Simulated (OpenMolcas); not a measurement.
# CH4N2O (urea), step by step

We compute the energy (HF/ANO-RCC-MB), then the vertical excitations (CASSCF(8,7)/ANO-RCC-VDZP), then the vertical excitations (CASPT2(8,7)/ANO-RCC-VDZP) of CH4N2O (urea). 

The calculation is run with OpenMolcas 26.06.

## 1. The structure to begin with

The species is CH4N2O (8 atoms), meant as a singlet with charge 0. As SMILES, `NC(N)=O`. The shape is that of a GFN2-xTB optimisation. This is one conformer, not always the lowest.

Bond lengths: N1–C2 1.373 Å, C2–N3 1.372 Å, C2–O4 1.208 Å, N1–H5 1.006 Å, N1–H6 1.006 Å, N3–H7 1.006 Å, N3–H8 1.005 Å. Angles: N1–C2–N3 114.1°, N1–C2–O4 123.0°, N3–C2–O4 122.9°, C2–N1–H5 115.5°, C2–N1–H6 119.8°, C2–N3–H7 115.7°, C2–N3–H8 119.9°, H5–N1–H6 116.2°, H7–N3–H8 116.4°.

## 2. A single-point energy at HF/ANO-RCC-MB (DKH2) (run 1)

mol.xyz

```xyz
8

N     -0.117050     1.142320    -0.240740
C     -0.251310    -0.213640    -0.406490
N      0.336060    -0.959590     0.584390
O     -0.835070    -0.707460    -1.342180
H     -0.706220     1.710160    -0.826750
H      0.099790     1.516270     0.667270
H      0.436430    -1.941720     0.390700
H      1.037370    -0.546340     1.173800
```

step1.inp

```
&GATEWAY
 Coord=mol.xyz
 Basis=ANO-RCC-MB
 Group=NoSym

&SEWARD

&SCF
 PrOrbitals=0
```

Started as:

```bash
$ export MOLCAS_MEM=1860
$ pymolcas step1.inp > step1.log
```

What it wrote:

```text
--- Start Module: gateway ---
[...]
--- Stop Module: gateway /rc=_RC_ALL_IS_WELL_ ---
--- Start Module: seward ---
[...]
      Basis functions           24
--- Stop Module: seward /rc=_RC_ALL_IS_WELL_ ---
[...]
--- Start Module: scf ---
[...]
       Convergence after  12 Iterations
[...]
::    Total SCF energy                               -223.8032479419
[...]
      Total spin, S                                     0.0000000000
[...]
      Total electronic charge=   32.000000
      Total            charge=   -0.000000
[...]
      Dipole Moment (debye):
      Origin of the operator (angstrom)=   -0.2071   -0.1762   -0.3351
                   X=  1.9696E+00               Y=  1.6788E+00               Z=  3.2084E+00           Total=  4.1220E+00
      Quadrupole Moment (debye*angstrom):
[...]
--- Stop Module: scf /rc=_RC_ALL_IS_WELL_ ---
[...]
```

Run time: 2.5 s. Hardware: 1 thread of Arm Neoverse V1, shared host; peak memory 0.41 GiB.

## 3. The vertical excitations at CASSCF(8,7)/ANO-RCC-VDZP (DKH2, RICD fitting, 3 states averaged) (run 2)

mol.xyz is that of step 2.

step2.inp

```
>>> EXPORT MOLCAS_PRINT=2

&GATEWAY
 Coord
 mol.xyz
 Basis
 ANO-RCC-MB
 Group
 NoSym

&SEWARD

&RASSCF
 FileOrb
 $CurrDir/step1.ScfOrb
 Spin
 1
 Nactel
 8 0 0
 Inactive
 12
 Ras2
 7
 CIRoot
 3 3 1
 OrbListing
 Nothing
>>> COPY $Project.RunFile RUNFIL1
>>> COPY $Project.RasOrb INPORB

&GATEWAY
 Coord
 mol.xyz
 Basis
 ANO-RCC-VDZP
 Group
 NoSym
 RICD

&SEWARD
>>> COPY $Project.RunFile RUNFIL2

&EXPBAS

&RASSCF
 FileOrb
 $Project.ExpOrb
 Spin
 1
 Nactel
 8 0 0
 Inactive
 12
 Ras2
 7
 CIRoot
 3 3 1
 OrbListing
 Nothing
 OrbAppear
 Compact
```

Started as:

```bash
$ export MOLCAS_MEM=1860
$ pymolcas step2.inp > step2.log
```

What it wrote (excerpt; [...] marks lines left out):

```text
--- Start Module: gateway ---
[...]
--- Stop Module: gateway /rc=_RC_ALL_IS_WELL_ ---
[...]
      Basis functions           24
[...]
      Number of active orbitals                  7
[...]
      Spin quantum number                      0.0
[...]
      Active orbitals                            7
[...]
      Number of CSFs                           490
[...]
      Number of root(s) required                 3
[...]
      Convergence after 20 iterations
[...]
      Natural orbitals and occupation numbers for root  1
      sym 1:   1.979564   1.993983   1.988601   1.938237   0.066608   0.020950   0.012058
      Natural orbitals and occupation numbers for root  2
      sym 1:   1.984908   1.997171   0.995649   1.996071   1.007963   0.015233   0.003005
      Natural orbitals and occupation numbers for root  3
      sym 1:   1.976428   1.963028   1.912173   1.103602   0.934771   0.023751   0.086247
      ************************************************************************************************************************
      *                                                    Final results                                                     *
[...]
::    RASSCF root number  1 Total energy:   -223.87457624
::    RASSCF root number  2 Total energy:   -223.64097801
::    RASSCF root number  3 Total energy:   -223.52077535
[...]
      Basis functions           76
[...]
--- Start Module: expbas ---
[...]
--- Start Module: rasscf ---
[...]
      Convergence after 24 iterations
[...]
      Natural orbitals and occupation numbers for root  1
      sym 1:   1.978510   1.996028   1.978593   1.963224   0.040458   0.021969   0.021219
      Natural orbitals and occupation numbers for root  2
      sym 1:   1.982922   1.998804   0.992084   1.996946   1.007933   0.017403   0.003907
      Natural orbitals and occupation numbers for root  3
      sym 1:   1.975344   1.985974   1.951508   1.280681   0.734460   0.024764   0.047269
      ************************************************************************************************************************
      *                                                    Final results                                                     *
[...]
::    RASSCF root number  1 Total energy:   -224.27802337
::    RASSCF root number  2 Total energy:   -224.00546018
::    RASSCF root number  3 Total energy:   -223.92181378
[...]
      Total electronic charge=   32.000000
      Total            charge=   -0.000000
[...]
```

Wall time 13 s (1 thread of Arm Neoverse V1, shared host); peak memory 0.41 GiB.

The roots found:

```
excited state  energy (eV)
            1        7.417
            2        9.693
```

## 4. The excited states at CASPT2(8,7)/ANO-RCC-VDZP (DKH2, RICD fitting, ipea shift 0.25 Eh, pt2 variant MS, 3 states averaged) (run 3)

mol.xyz is that of step 3.

step3.input

```
* CH4N2O CASPT2

&gateway
  coord=mol.xyz
  basis=ANO-RCC-VDZP
  group=NoSym
  ricd

&seward

&rasscf
  fileorb=$CurrDir/step2.RasOrb
  spin=1
  nactel=8 0 0
  inactive=12
  ras2=7
  ciroot=3 3 1
  orblisting=Nothing
  orbappear=Compact

&caspt2
  multistate=all
  imaginary=0.2

&rassi
  nrofjobiphs=1 all
  iphnames
  JOBMIX
  ejob
```

Started as:

```bash
$ export MOLCAS_MEM=1860
$ pymolcas step3.input > step3.log
```

What it wrote (excerpt; [...] marks lines left out):

```text
--- Start Module: gateway ---
[...]
--- Stop Module: gateway /rc=_RC_ALL_IS_WELL_ ---
[...]
      Basis functions           76
[...]
      Number of active orbitals                  7
[...]
      Spin quantum number                      0.0
[...]
      Active orbitals                            7
[...]
      Number of CSFs                           490
[...]
      Number of root(s) required                 3
[...]
      Convergence after  5 iterations
[...]
      printout of CI-coefficients larger than  0.05 for root  1
      energy=    -224.278024
      conf/sym  1111111     Coeff  Weight
             1  2222000   0.94172 0.88683
             2  222ud00  -0.24692 0.06097
             3  2220200  -0.05400 0.00292
            19  22u200d  -0.05587 0.00312
            21  22uud0d  -0.05465 0.00299
            31  2u22d00  -0.12275 0.01507
[...]
      Natural orbitals and occupation numbers for root  1
      sym 1:   1.978510   1.996028   1.978592   1.963224   0.040458   0.021969   0.021219
      Natural orbitals and occupation numbers for root  2
      sym 1:   1.982922   1.998804   0.992087   1.996946   1.007930   0.017403   0.003907
      Natural orbitals and occupation numbers for root  3
      sym 1:   1.975344   1.985973   1.951504   1.280688   0.734454   0.024764   0.047272
      ************************************************************************************************************************
      *                                                    Final results                                                     *
[...]
::    RASSCF root number  1 Total energy:   -224.27802359
::    RASSCF root number  2 Total energy:   -224.00546038
[...]
      Total electronic charge=   32.000000
      Total            charge=   -0.000000
[...]
::    MS-CASPT2 Root  3     Total energy:   -224.54808758
[...]
::    RASSI State    1     Total energy:    -224.86796221340421
::    RASSI State    2     Total energy:    -224.60620197179344
::    RASSI State    3     Total energy:    -224.54808757547835
[...]
  SPIN-FREE ENERGIES:
  (Shifted by EMIN (a.u.) =       -224.8679622134)
 SF State       Relative EMIN(au)   Rel lowest level(eV)    D:o, cm**(-1)
     1             0.0000000000        0.0000000000              0.0000
     2             0.2617602416        7.1228590383          57449.7325
     3             0.3198746379        8.7042323229          70204.3682
[...]
--- Stop Module: rassi /rc=_RC_ALL_IS_WELL_ ---
[...]
```

It took 11 s on 1 thread of Arm Neoverse V1, shared host; peak memory 0.084 GiB.

The roots found:

```
excited state  energy (eV)  strength
            1        7.123    0.0029
            2        8.704    0.3482
```

## 5. Outcome

```
                                                                          quantity          value
                                                run 1, HF/ANO-RCC-MB: total energy  -223.80325 Eh
                                               run 1, HF/ANO-RCC-MB: dipole moment         4.12 D
                                                 run 1, HF/ANO-RCC-MB: HOMO energy      -11.64 eV
                                                 run 1, HF/ANO-RCC-MB: LUMO energy        5.93 eV
                                               run 1, HF/ANO-RCC-MB: HOMO–LUMO gap       17.57 eV
                  run 2, CASSCF(8,7)/ANO-RCC-VDZP: energy of the lowest of 3 roots  -224.27802 Eh
                   run 2, CASSCF(8,7)/ANO-RCC-VDZP: dipole moment (CASSCF density)         3.66 D
run 2, CASSCF(8,7)/ANO-RCC-VDZP: lowest excitation energy within this active space        7.42 eV
                  run 3, CASPT2(8,7)/ANO-RCC-VDZP: energy of the lowest of 3 roots  -224.86796 Eh
                   run 3, CASPT2(8,7)/ANO-RCC-VDZP: dipole moment (CASSCF density)         3.66 D
run 3, CASPT2(8,7)/ANO-RCC-VDZP: lowest excitation energy within this active space        7.12 eV
```

**Reading.** The orbitals (run 2, CASSCF(8,7)/ANO-RCC-VDZP) are averaged over several states, so each root lies above its own optimum (it can stand above Hartree-Fock), and forces and dipoles share that bias. The basis has no diffuse functions, so Rydberg states are missing or pushed up, and the true lowest state may lie lower. The brightest of the 2 transitions from the ground state lies at 8.70 eV (142 nm, f = 0.348); the lowest, at 7.12 eV, has f = 0.003.
